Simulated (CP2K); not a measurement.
**PM3 run of B2H4O (boranyloxyborane)**

Aim: the vertical singlet–triplet gap of B2H4O (boranyloxyborane) at PM3, from 2 runs. 

Program for the calculation: CP2K 2026.2.

3 further runs of the same task are left out: 3 set aside as unsound or not needed.

## Step 1: The system as given

The species is B2H4O (7 atoms), meant as a singlet with charge 0. As SMILES, `BOB`. The shape is that of a GFN2-xTB optimisation.

Bond lengths: B1–O2 1.295 Å, O2–B3 1.295 Å, B1–H4 1.180 Å, B1–H5 1.180 Å, B3–H6 1.180 Å, B3–H7 1.180 Å. Angles: B1–O2–B3 178.8°, O2–B1–H4 119.5°, O2–B1–H5 119.5°, O2–B3–H6 119.5°, O2–B3–H7 119.5°, H4–B1–H5 121.0°, H6–B3–H7 121.0°.

## Step 2: Energy and forces at PM3

File calc.inp:

```
&GLOBAL
  PROJECT_NAME calc
  RUN_TYPE ENERGY_FORCE
  PRINT_LEVEL MEDIUM
&END GLOBAL

&FORCE_EVAL
  METHOD Quickstep
  &DFT
    &QS
      METHOD PM3
      EPS_DEFAULT 1.0E-10
      &SE
        &COULOMB
          CUTOFF [angstrom] 50
          RC_RANGE [angstrom] 0
        &END COULOMB
        &EXCHANGE
          CUTOFF [angstrom] 50
          RC_RANGE [angstrom] 0
        &END EXCHANGE
      &END SE
    &END QS
    &POISSON
      PERIODIC NONE
      POISSON_SOLVER ANALYTIC
    &END POISSON
    &SCF
      SCF_GUESS ATOMIC
      EPS_SCF 1.0E-06
      MAX_SCF 150
      ADDED_MOS 8
      &DIAGONALIZATION
        ALGORITHM STANDARD
      &END DIAGONALIZATION
      &MIXING
        METHOD DIRECT_P_MIXING
        ALPHA 0.4
      &END MIXING
    &END SCF
    &PRINT
      &MOMENTS
        PERIODIC F
        REFERENCE COM
        MAX_MOMENT 1
      &END MOMENTS
      &MO ON
        ENERGIES T
        OCCUPATION_NUMBERS T
        NDIGITS 6
        &EACH
          QS_SCF 0
        &END EACH
        ADD_LAST NUMERIC
      &END MO
      &HIRSHFELD OFF
      &END HIRSHFELD
    &END PRINT
  &END DFT
  &SUBSYS
    &CELL
      ABC 20 18 18.7
      PERIODIC NONE
    &END CELL
    &COORD
      B      8.980610     9.529560     9.162280
      O     10.101220     9.312850     9.773030
      B     11.234760     9.096610    10.359660
      H      8.932840     9.439990     7.986390
      H      8.021400     9.811140     9.789510
      H     11.978600     9.995770    10.536290
      H     11.507420     8.004230    10.713610
    &END COORD
  &END SUBSYS
  &PRINT
    &FORCES ON
    &END FORCES
  &END PRINT
&END FORCE_EVAL
```

Command:

```bash
$ OMP_NUM_THREADS=1 cp2k.psmp -i calc.inp > calc.out 2>&1
```

Standard output, cut to the lines that bear on the results:

```text
CP2K| version string:                                       CP2K version 2026.2
[...]
 GLOBAL| Method name                                                        CP2K
[...]
 GLOBAL| Run type                                                   ENERGY_FORCE
[...]
                             - Atoms:                                          7
[...]
                             - Spherical basis functions:                     16
[...]
 Number of electrons:                                                         16
[...]
     1 P_Mix/Diag. 0.40E+00    0.0     0.70393148       -13.4084187515 -1.34E+01
[...]
    17 DIIS/Diag.  0.26E-06    0.0     0.00000066       -17.3364455161 -1.93E-10
  *** SCF run converged in    17 steps ***
  Core-core repulsion energy [eV]:                            676.30172082807837
  Core Hamiltonian energy [eV]:                              -741.49450731826164
  Two-electron integral energy [eV]:                         -813.11177431561759
  Electronic energy [eV]:                                   -1148.05039447607032
  Total energy [eV]:                                         -471.74867364799206
  Atomic reference energy [eV]:                               469.24432145816991
  Heat of formation [kcal/mol]:                               -57.75173803697446
[...]
 SE_DIPOLE| Moment [Debye]         -0.00697202      -0.00184602       0.01182035
 SE_DIPOLE| Derivative [a.u.]       0.00000000       0.00000000       0.00000000
 ENERGY| Total FORCE_EVAL ( QS ) energy [hartree]            -17.336445516141914
 FORCES| Atomic forces [hartree/bohr]
 FORCES|   Atom     x               y               z               |f|
 FORCES|      1 -3.43100064E-03  5.59000897E-04 -2.57316519E-03   4.32497705E-03
 FORCES|      2 -5.62325224E-04 -2.51443714E-06  1.04684729E-03   1.18832034E-03
 FORCES|      3  3.88447234E-03 -6.07810032E-04  1.74362304E-03   4.30102078E-03
 FORCES|      4 -2.06813692E-03 -9.22304597E-05 -7.24849897E-03   7.53833099E-03
 FORCES|      5 -6.83542121E-03  1.90152256E-03  2.48546391E-03   7.51773250E-03
 FORCES|      6  5.77996614E-03  4.45530409E-03  1.81820538E-03   7.52087854E-03
 FORCES|      7  3.23244551E-03 -6.21327263E-03  2.72752454E-03   7.51617262E-03
 FORCES| Sum    -3.88578059E-16 -1.38777878E-17 -1.80411242E-16
 FORCES| Total atomic force                                       4.28641711E-16
[...]
```

Run time: 0.89 s. Hardware: 1 thread of Intel Xeon 6975P-C (Granite Rapids), shared host; peak memory 0.19 GiB.

## Step 3: The triplet at the same level

File molecule.inp:

```
&FORCE_EVAL
  METHOD Quickstep
  &DFT
    MULTIPLICITY 3
    UKS T
    ! Quickstep
    &QS
      METHOD PM3
      EPS_DEFAULT 1.0E-10
      &SE
        &COULOMB
          CUTOFF [angstrom] 50
          RC_RANGE [angstrom] 0
        &END COULOMB
        &EXCHANGE
          CUTOFF [angstrom] 50
          RC_RANGE [angstrom] 0
        &END EXCHANGE
      &END SE
    &END QS
    &POISSON
      PERIODIC NONE
      POISSON_SOLVER ANALYTIC
    &END POISSON
    &SCF
      SCF_GUESS ATOMIC
      EPS_SCF 1.0E-06
      MAX_SCF 50
      &OT
        MINIMIZER DIIS
        PRECONDITIONER FULL_ALL
      &END OT
      &OUTER_SCF
        EPS_SCF 1.0E-06
        MAX_SCF 10
      &END OUTER_SCF
    &END SCF
    &PRINT
      &MOMENTS
        PERIODIC F
        REFERENCE COM
        MAX_MOMENT 1
      &END MOMENTS
      &MO_CUBES
        NLUMO 1
        NHOMO -1
        WRITE_CUBE F
      &END MO_CUBES
      &HIRSHFELD OFF
      &END HIRSHFELD
    &END PRINT
  &END DFT
  &SUBSYS
    ! box in angstrom
    &CELL
      ABC 20 18 18.7
      PERIODIC NONE
    &END CELL
    &COORD
      B      8.980610     9.529560     9.162280
      O     10.101220     9.312850     9.773030
      B     11.234760     9.096610    10.359660
      H      8.932840     9.439990     7.986390
      H      8.021400     9.811140     9.789510
      H     11.978600     9.995770    10.536290
      H     11.507420     8.004230    10.713610
    &END COORD
  &END SUBSYS
  ! extra output
  &PRINT
    &FORCES ON
    &END FORCES
  &END PRINT
&END FORCE_EVAL
&GLOBAL
  PROJECT_NAME molecule
  RUN_TYPE ENERGY_FORCE
  PRINT_LEVEL MEDIUM
&END GLOBAL
```

Command:

```bash
$ OMP_NUM_THREADS=1 cp2k.psmp -i molecule.inp > molecule.out 2>&1
```

Standard output, cut to the lines that bear on the results:

```text
CP2K| version string:                                       CP2K version 2026.2
[...]
 GLOBAL| Method name                                                        CP2K
[...]
 GLOBAL| Run type                                                   ENERGY_FORCE
[...]
                             - Atoms:                                          7
[...]
                             - Spherical basis functions:                     16
[...]
 Number of electrons:                                                          9
[...]
     1 OT DIIS     0.15E+00    0.0     0.17061785       -14.0489882281 -1.40E+01
[...]
    16 OT DIIS     0.15E+00    0.0     0.00000037       -17.2031277914 -2.14E-10
  *** SCF run converged in    16 steps ***
  Core-core repulsion energy [eV]:                            676.30172082807837
  Core Hamiltonian energy [eV]:                              -733.36495617494074
  Two-electron integral energy [eV]:                         -822.11535703628363
  Electronic energy [eV]:                                   -1144.42263469308250
  Total energy [eV]:                                         -468.12091386500424
  Atomic reference energy [eV]:                               469.24432145816991
  Heat of formation [kcal/mol]:                                25.90639658947336
[...]
 SE_DIPOLE| Moment [Debye]         -1.20681316       0.23254692      -0.63089283
 SE_DIPOLE| Derivative [a.u.]       0.00000000       0.00000000       0.00000000
[...]
 ENERGY| Total FORCE_EVAL ( QS ) energy [hartree]            -17.203127791413976
 FORCES| Atomic forces [hartree/bohr]
 FORCES|   Atom     x               y               z               |f|
 FORCES|      1  6.48291322E-02 -1.24157388E-02  3.52398773E-02   7.48252358E-02
 FORCES|      2 -5.07674424E-02  9.55216214E-03 -2.65600696E-02   5.80862661E-02
 FORCES|      3  2.05036973E-02 -3.73687900E-03  1.05263071E-02   2.33488545E-02
 FORCES|      4 -1.68351469E-02  2.22859297E-03 -2.11967584E-02   2.71604743E-02
 FORCES|      5 -2.63866416E-02  6.06812009E-03 -2.41202177E-03   2.71826192E-02
 FORCES|      6  5.55351978E-03  4.22486067E-03  1.73849515E-03   7.19120262E-03
 FORCES|      7  3.10288172E-03 -5.92111804E-03  2.66417021E-03   7.19620155E-03
 FORCES| Sum     2.49800181E-16  1.56125113E-16  1.94289029E-16
 FORCES| Total atomic force                                       3.52878744E-16
[...]
```

It took 1.6 s on 1 thread of Intel Xeon 6975P-C (Granite Rapids), shared host; peak memory 0.19 GiB.

## Step 4: Summary of results

Level: PM3.

| quantity | value |
| --- | --- |
| singlet: total energy | -17.33645 Eh |
| singlet: dipole moment | 0.01 D |
| singlet: HOMO energy | -10.36 eV |
| singlet: LUMO energy | 1.17 eV |
| singlet: HOMO–LUMO gap | 11.53 eV |
| singlet: heat of formation | -57.8 kcal/mol |
| singlet: largest force on an atom | 0.388 eV/Å |
| triplet: total energy | -17.20313 Eh |
| triplet: dipole moment | 1.38 D |
| triplet: heat of formation at this unrelaxed shape | 25.9 kcal/mol |
| triplet: largest force on an atom | 3.848 eV/Å |
| vertical energy of the triplet above the singlet | 3.628 eV |

In words: At this shape the triplet lies 3.63 eV (350 kJ/mol) above the singlet. The largest force (singlet) is 0.39 eV/Å: the shape isn't a stationary point for this species at this level.
